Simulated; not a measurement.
C4H5F (`C=C1CC1F`). The species carries charge 0 and has multiplicity 1. All single points use the PBE0-D4/def2-TZVP geometry.

```xyz
10

C     1.205    0.364   -1.128
C     0.295    0.033   -0.239
C    -0.108   -0.078    1.168
C    -1.069   -0.378    0.041
F    -2.092    0.497   -0.188
H     0.983    0.344   -2.189
H     2.200    0.676   -0.829
H    -0.268    0.852    1.706
H     0.236   -0.905    1.781
H    -1.382   -1.405   -0.125
```

**Question.** What is the dipole moment at PBE/def2-TZVPP? (Best estimate.)

**Answer.** The calculation gave: 1.55 D, with components (1.21, -0.85, 0.46) D in this frame, pointing from negative to positive charge.

**Question.** And with r2SCAN, B3LYP, ωB97M-V? (Best estimate.)

**Answer.** The program gave: r2SCAN 1.62 D, B3LYP 1.68 D, ωB97M-V 1.67 D.

**Question.** Give the Mulliken charges with PBE, r2SCAN, ωB97M-V in def2-TZVPP. (Estimate.)

**Answer.** Computed: 
```csv
atom,PBE,r2SCAN,ωB97M-V
C1,-0.17,-0.18,-0.21
C2,-0.08,-0.06,-0.04
C3,-0.10,-0.08,-0.15
C4,0.10,0.18,0.11
F5,-0.19,-0.23,-0.22
H6,0.10,0.09,0.11
H7,0.10,0.09,0.11
H8,0.09,0.07,0.11
H9,0.07,0.05,0.09
H10,0.07,0.05,0.09
```

B3LYP here is the variant with VWN-RPA as its local correlation; programs differ in this.

Wall-clock times of runs on this molecule (10 atoms): PBE0-D4/def2-TZVPP single point, 3.8 s; B97M-V/def2-TZVPP single point, 11 s; wB97M-V/def2-TZVPP single point, 15 s; PBE0-D4/def2-TZVP relaxation, 51 s; PBE0-D4/def2-TZVP vibrational analysis, 4.7 min. They ran on 2 threads of Intel Xeon Platinum 8259CL. The hosts were shared, so the times are rough. The program was a development build.
